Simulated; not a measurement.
**Nudged elastic band run: C3H7NO**

Input:

```yaml
crystal:
  periodic: [false, false, false]
  atoms:
    - { symbol: "N", position_ang: [-0.172885, 1.835106, 0.500731] }
    - { symbol: C, position_ang: [-0.462102, 0.415164, 0.623628] }
    - { symbol: C, position_ang: [0.632864, -0.370523, -0.038273] }
    - { symbol: C, position_ang: [0.367889, -1.633925, -0.72372] }
    - { symbol: O, position_ang: [0.561131, -0.436038, -1.462461] }
    - { symbol: H, position_ang: [-0.899444, 2.381749, 0.954078] }
    - { symbol: H, position_ang: [-0.189186, 2.087952, -0.484172] }
    - { symbol: H, position_ang: [-1.425085, 0.097529, 0.185029] }
    - { symbol: H, position_ang: [-0.488797, 0.156796, 1.690409] }
    - { symbol: H, position_ang: [1.636341, -0.179347, 0.345811] }
    - { symbol: H, position_ang: [-0.646347, -2.035647, -0.740544] }
    - { symbol: H, position_ang: [1.16252, -2.374118, -0.816415] }
basis:
  gaussian: { orbitals: "6-31G*" }
hamiltonian:
  xc: pbe0
  dispersion: d4
neb:
  order_check: false
  images: 7
  f_tol: 0.05
  max_iterations: 60
  final_atoms:
    - { symbol: "N", position_ang: [-0.68599849, 1.88760651, 0.80774668] }
    - { symbol: C, position_ang: [-0.63833099, 0.45204077, 0.58579571] }
    - { symbol: C, position_ang: [0.66266624, -0.18370395, 0.30426758] }
    - { symbol: C, position_ang: [0.48473263, -1.47740684, -0.40393266] }
    - { symbol: O, position_ang: [0.70250915, -0.73669904, -1.62279021] }
    - { symbol: H, position_ang: [-0.59017629, 2.34838664, -0.09419413] }
    - { symbol: H, position_ang: [0.15059994, 2.1469659, 1.32748401] }
    - { symbol: H, position_ang: [-1.45795911, 0.16487112, -0.09471861] }
    - { symbol: H, position_ang: [-0.88453346, -0.06275594, 1.54371708] }
    - { symbol: H, position_ang: [1.61940363, -0.41586953, -1.58098078] }
    - { symbol: H, position_ang: [-0.51791131, -1.91765886, -0.49753243] }
    - { symbol: H, position_ang: [1.23189707, -2.2610788, -0.24076123] }
  initial_path:
    images:
      - { positions_ang: [[-0.172885, 1.835106, 0.500731], [-0.462102, 0.415164, 0.623628], [0.632864, -0.370523, -0.038273], [0.367889, -1.633925, -0.72372], [0.561131, -0.436038, -1.462461], [-0.899444, 2.381749, 0.954078], [-0.189186, 2.087952, -0.484172], [-1.425085, 0.097529, 0.185029], [-0.488797, 0.156796, 1.690409], [1.636341, -0.179347, 0.345811], [-0.646347, -2.035647, -0.740544], [1.16252, -2.374118, -0.816415]] }
      - { positions_ang: [[-0.16056393, 1.81278936, 0.54677085], [-0.48132279, 0.4067078, 0.63317524], [0.61893766, -0.37868451, -0.00345389], [0.38951451, -1.644974, -0.7016635], [0.59223391, -0.44138257, -1.42946051], [-0.91918491, 2.37787061, 0.94723856], [-0.11944033, 2.08240538, -0.43359951], [-1.41912044, 0.13722594, 0.15471668], [-0.55556244, 0.13651766, 1.69990113], [1.61106575, -0.11036548, 0.11779552], [-0.6446957, -2.04449636, -0.73476122], [1.16503769, -2.38891585, -0.76255836]] }
      - { positions_ang: [[-0.14824286, 1.79047273, 0.5928107], [-0.50054357, 0.3982516, 0.64272248], [0.60501132, -0.38684603, 0.03136521], [0.41114001, -1.65602299, -0.67960699], [0.62333683, -0.44672713, -1.39646001], [-0.93892582, 2.37399221, 0.94039911], [-0.04969466, 2.07685877, -0.38302701], [-1.41315587, 0.17692289, 0.12440436], [-0.62232787, 0.11623932, 1.70939327], [1.5857905, -0.04138395, -0.11021995], [-0.64304439, -2.05334573, -0.72897845], [1.16755538, -2.40371369, -0.70870172]] }
      - { positions_ang: [[-0.13592179, 1.76815609, 0.63885054], [-0.51976436, 0.3897954, 0.65226972], [0.59108498, -0.39500754, 0.06618432], [0.43276552, -1.66707199, -0.65755049], [0.65443974, -0.4520717, -1.36345952], [-0.95866673, 2.37011382, 0.93355967], [0.02005101, 2.07131215, -0.33245452], [-1.40719131, 0.21661983, 0.09409204], [-0.68909331, 0.09596099, 1.7188854], [1.56051525, 0.02759757, -0.33823543], [-0.64139309, -2.06219509, -0.72319567], [1.17007307, -2.41851154, -0.65484508]] }
      - { positions_ang: [[-0.12360071, 1.74583946, 0.68489039], [-0.53898514, 0.38133921, 0.66181696], [0.57715864, -0.40316906, 0.10100343], [0.45439103, -1.67812098, -0.63549398], [0.68554266, -0.45741626, -1.33045903], [-0.97840764, 2.36623542, 0.92672023], [0.08979668, 2.06576554, -0.28188202], [-1.40122675, 0.25631678, 0.06377972], [-0.75585874, 0.07568265, 1.72837754], [1.53524001, 0.0965791, -0.5662509], [-0.63974179, -2.07104446, -0.71741289], [1.17259076, -2.43330939, -0.60098844]] }
      - { positions_ang: [[-0.26420016, 1.78128122, 0.71560446], [-0.5638216, 0.3990146, 0.64281165], [0.59853554, -0.34830278, 0.15181946], [0.46197643, -1.62794245, -0.57760365], [0.68978428, -0.52723696, -1.40354182], [-0.8813498, 2.36177323, 0.67149164], [0.1049975, 2.08606563, 0.12045949], [-1.41540984, 0.23345536, 0.02415514], [-0.78802742, 0.041073, 1.68221242], [1.55628091, -0.03153306, -0.81993337], [-0.60928417, -2.03269806, -0.66244278], [1.18741734, -2.39025174, -0.51093164]] }
      - { positions_ang: [[-0.4047996, 1.81672298, 0.74631853], [-0.58865807, 0.41668999, 0.62380634], [0.61991244, -0.2934365, 0.2026355], [0.46956183, -1.57776391, -0.51971332], [0.6940259, -0.59705765, -1.47662462], [-0.78429197, 2.35731103, 0.41626305], [0.12019831, 2.10636572, 0.522801], [-1.42959293, 0.21059395, -0.01546944], [-0.8201961, 0.00646336, 1.63604731], [1.57732182, -0.15964521, -1.07361584], [-0.57882655, -1.99435166, -0.60747266], [1.20224391, -2.34719409, -0.42087484]] }
      - { positions_ang: [[-0.54539905, 1.85216475, 0.77703261], [-0.61349453, 0.43436538, 0.60480103], [0.64128934, -0.23857023, 0.25345154], [0.47714723, -1.52758537, -0.46182299], [0.69826752, -0.66687834, -1.54970742], [-0.68723413, 2.35284884, 0.16103446], [0.13539913, 2.12666581, 0.9251425], [-1.44377602, 0.18773253, -0.05509403], [-0.85236478, -0.02814629, 1.58988219], [1.59836273, -0.28775737, -1.32729831], [-0.54836893, -1.95600526, -0.55250255], [1.21707049, -2.30413644, -0.33081803]] }
      - { positions_ang: [[-0.68599849, 1.88760651, 0.80774668], [-0.63833099, 0.45204077, 0.58579571], [0.66266624, -0.18370395, 0.30426758], [0.48473263, -1.47740684, -0.40393266], [0.70250915, -0.73669904, -1.62279021], [-0.59017629, 2.34838664, -0.09419413], [0.15059994, 2.1469659, 1.32748401], [-1.45795911, 0.16487112, -0.09471861], [-0.88453346, -0.06275594, 1.54371708], [1.61940363, -0.41586953, -1.58098078], [-0.51791131, -1.91765886, -0.49753243], [1.23189707, -2.2610788, -0.24076123]] }
```

Command:

```bash
$ dft run input.yaml --threads 2 --pin off --max-ram 3072MiB --backend cpu --events-out ev --progress --plain --runs-dir out
```

Output, in part (warnings, iteration lines, the closing report on the highest movable image, with atoms numbered from 0):

```
NEB end point (image 0): max|allowed force component| = 1.297e-2 eV/Å (the criterion of neb.relax_end_points is 1.000e-2)
NEB end point (image 8): max|allowed force component| = 5.795e-3 eV/Å (the criterion of neb.relax_end_points is 1.000e-2)
NEB iter   1: max|band force component| = 5.802e1 eV/Å  barrier→ = 15.8242 eV  barrier← = 12.7217 eV  Δτ_max = 0.2000 Å  (232 SCF iters)
NEB iter   2: max|band force component| = 2.959e1 eV/Å  barrier→ = 9.7982 eV  barrier← = 6.6957 eV  Δτ_max = 0.2000 Å  (207 SCF iters)
NEB iter   3: max|band force component| = 1.523e1 eV/Å  barrier→ = 5.4305 eV  barrier← = 2.3280 eV  Δτ_max = 0.1977 Å  (196 SCF iters)
NEB iter   4: max|band force component| = 7.081e0 eV/Å  barrier→ = 3.9227 eV  barrier← = 0.8202 eV  Δτ_max = 0.1979 Å  (199 SCF iters)
NEB iter   5: max|band force component| = 2.423e0 eV/Å  barrier→ = 3.4103 eV  barrier← = 0.3078 eV  Δτ_max = 0.0834 Å  (194 SCF iters)
NEB iter   6: max|band force component| = 9.337e-1 eV/Å  barrier→ = 3.3842 eV  barrier← = 0.2817 eV  Δτ_max = 0.1454 Å  (198 SCF iters)
NEB iter   7: max|band force component| = 6.308e-1 eV/Å  barrier→ = 3.2321 eV  barrier← = 0.1296 eV  Δτ_max = 0.1984 Å  (201 SCF iters)
NEB iter   8: max|band force component| = 4.253e-1 eV/Å  barrier→ = 3.2193 eV  barrier← = 0.1168 eV  CI = image 6  Δτ_max = 0.2000 Å  (194 SCF iters)
NEB iter   9: max|band force component| = 9.384e-1 eV/Å  barrier→ = 3.3026 eV  barrier← = 0.2001 eV  CI = image 6  Δτ_max = 0.1003 Å  (199 SCF iters)
NEB iter  10: max|band force component| = 5.754e-1 eV/Å  barrier→ = 3.3443 eV  barrier← = 0.2418 eV  CI = image 6  Δτ_max = 0.1007 Å  (192 SCF iters)
NEB iter  11: max|band force component| = 1.086e0 eV/Å  barrier→ = 3.4035 eV  barrier← = 0.3010 eV  CI = image 6  Δτ_max = 0.0502 Å  (190 SCF iters)
NEB iter  12: max|band force component| = 2.997e-1 eV/Å  barrier→ = 3.4094 eV  barrier← = 0.3069 eV  CI = image 6  Δτ_max = 0.1002 Å  (181 SCF iters)
NEB iter  13: max|band force component| = 2.923e-1 eV/Å  barrier→ = 3.4171 eV  barrier← = 0.3146 eV  CI = image 6  Δτ_max = 0.1001 Å  (188 SCF iters)
NEB iter  14: max|band force component| = 1.658e-1 eV/Å  barrier→ = 3.4028 eV  barrier← = 0.3003 eV  CI = image 6  Δτ_max = 0.1982 Å  (193 SCF iters)
NEB iter  15: max|band force component| = 3.260e-1 eV/Å  barrier→ = 3.3680 eV  barrier← = 0.2655 eV  CI = image 6  Δτ_max = 0.0999 Å  (192 SCF iters)
NEB iter  16: max|band force component| = 2.877e-1 eV/Å  barrier→ = 3.3491 eV  barrier← = 0.2466 eV  CI = image 6  Δτ_max = 0.0999 Å  (187 SCF iters)
NEB iter  17: max|band force component| = 3.324e-1 eV/Å  barrier→ = 3.3319 eV  barrier← = 0.2294 eV  CI = image 6  Δτ_max = 0.1975 Å  (189 SCF iters)
NEB iter  18: max|band force component| = 3.568e-1 eV/Å  barrier→ = 3.3114 eV  barrier← = 0.2089 eV  CI = image 6  Δτ_max = 0.0385 Å  (188 SCF iters)
NEB iter  19: max|band force component| = 1.314e-1 eV/Å  barrier→ = 3.3050 eV  barrier← = 0.2025 eV  CI = image 6  Δτ_max = 0.0235 Å  (171 SCF iters)
NEB iter  20: max|band force component| = 3.510e-2 eV/Å  barrier→ = 3.3044 eV  barrier← = 0.2019 eV  CI = image 6  Δτ_max = 0.0000 Å  (357 SCF iters)
Total energy: -6749.78583879 eV, -248.0500544065 hartree
Atom 0 at    -0.572853     1.848856     0.704001 Å, force     0.012541    -0.010356    -0.002964 eV/Å
Atom 1 at    -0.578406     0.396760     0.652902 Å, force    -0.018385    -0.002141     0.021607 eV/Å
Atom 2 at     0.667261    -0.281416     0.190512 Å, force     0.026543     0.001433    -0.036269 eV/Å
Atom 3 at     0.449220    -1.563738    -0.516041 Å, force    -0.035197    -0.008351     0.006236 eV/Å
Atom 4 at     0.550462    -0.602871    -1.583194 Å, force     0.024514     0.005627     0.012152 eV/Å
Atom 5 at    -0.507977     2.204517    -0.246807 Å, force    -0.002409    -0.001791    -0.002614 eV/Å
Atom 6 at     0.279891     2.154263     1.167793 Å, force     0.002459     0.002881     0.002988 eV/Å
Atom 7 at    -1.471183     0.070361     0.096927 Å, force     0.001873    -0.009980    -0.003654 eV/Å
Atom 8 at    -0.714480     0.010716     1.679967 Å, force    -0.008197     0.004913     0.004497 eV/Å
Atom 9 at     1.294504     0.022927    -1.063087 Å, force    -0.004798     0.016288    -0.009088 eV/Å
Atom 10 at    -0.555232    -1.993984    -0.527544 Å, force     0.000702    -0.001734     0.000101 eV/Å
Atom 11 at     1.235693    -2.321693    -0.521328 Å, force     0.000355     0.003211     0.007008 eV/Å
Dipole moment:     0.096581    -0.232319     0.012684 e Å
```

The run converged. The profile has 2 maxima (images 2, 6) with wells between them (image 3): this band takes more than one step, which may be the mechanism or a detour left from its start path. Neighbouring images differ by up to 2.4 eV, so the band resolves the path poorly. A vibrational analysis at the climbing image gives one clearly imaginary mode, 1095i cm⁻¹: a first-order saddle point. The orbitals stay closed-shell, which can raise the energy where a bond breaks towards radicals; this wasn't checked here.

Final band (atoms are numbered from 1 in the order of the input):

| image | path coordinate (Å) | energy (kcal/mol) | C3–O5 (Å) | C3–H10 (Å) | O5–H10 (Å) |
| --- | --- | --- | --- | --- | --- |
| 0 | 0.00 | 0.0 | 1.43 | 1.09 | 2.12 |
| 1 | 0.75 | 2.3 | 1.43 | 1.09 | 2.12 |
| 2 | 1.51 | 3.1 | 1.42 | 1.09 | 2.12 |
| 3 | 2.26 | 0.1 | 1.42 | 1.09 | 2.12 |
| 4 | 3.01 | 0.3 | 1.43 | 1.09 | 2.11 |
| 5 | 3.77 | 19.9 | 1.51 | 1.08 | 1.79 |
| 6 | 4.52 | 76.2 | 1.81 | 1.43 | 1.10 |
| 7 | 5.04 | 72.2 | 1.95 | 1.94 | 0.98 |
| 8 | 5.55 | 71.5 | 2.01 | 2.13 | 0.97 |

Run time: 4.3 min on 2 threads of Arm Neoverse V2, on a shared host, peak memory 0.18 GiB.
